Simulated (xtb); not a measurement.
acetaldehyde (C2H4O), singlet, at a GFN2-xTB geometry. Base run: GFN2-xTB run with xtb.

Here is a job for xtb.
```
$ xtb mol.xyz --gfn 2 --chrg 0 --uhf 0 --json

# file mol.xyz
7

O      1.20672607     0.36644457     0.00642545
C      0.01248163     0.45228741     0.00327029
H     -0.48852236     1.44192608     0.00875885
C     -0.94393043    -0.69704107    -0.00795782
H     -0.41035964    -1.64366932    -0.01303637
H     -1.58588919    -0.63692185     0.86908767
H     -1.58034451    -0.62436951    -0.88808855
```

Each row names what was changed in the base input (with any setting that the change needs).

```csv
change,ΔE vs base (kcal/mol),SCF cycles,dipole (D)
base,0.000,10,3.10
charge = 0; multiplicity = 3,99.5,10,2.99
charge = 2; multiplicity = 1,874.2,15,-
charge = 0; multiplicity = 5,479.5,12,3.21
charge = -1; multiplicity = 2,-61.46,10,-
charge = 1; multiplicity = 2,348.6,11,-
charge = 1; multiplicity = 4,485.2,11,-
```

All states are at the same geometry, so the differences are vertical. In GFN-xTB differences between charges lack an empirical shift and aren't ionisation energies, and spin states lack spin polarisation.
